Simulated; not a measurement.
System: germanium atom, Ge (charge 0, triplet).

Basis-set convergence of Hartree-Fock and CCSD correlation energies (hartree) with the program. Cores are frozen in the correlated levels unless marked. UHF or UKS for open shells. Spin-orbit coupling is left out. Frozen are the shells of the preceding noble gas and the d and f shells that filled before the atom's block. No relativistic terms.

| basis | functions | E(HF) | E(corr, CCSD) |
|---|---|---|---|
| aug-cc-pVDZ | 36 | -2075.29276 | -0.05786 |
| aug-cc-pVTZ | 59 | -2075.36117 | -0.06551 |
| aug-cc-pVQZ | 93 | -2075.36360 | -0.06731 |

Extrapolating the two largest sets (X = 3 and 4) as X^-3: E(corr) = (64·(-0.06731) - 27·(-0.06551))/37 = -0.0686 Eh, an estimate of the basis-set limit. The largest set recovers 98.1 % of it, the smallest 84.3 %.
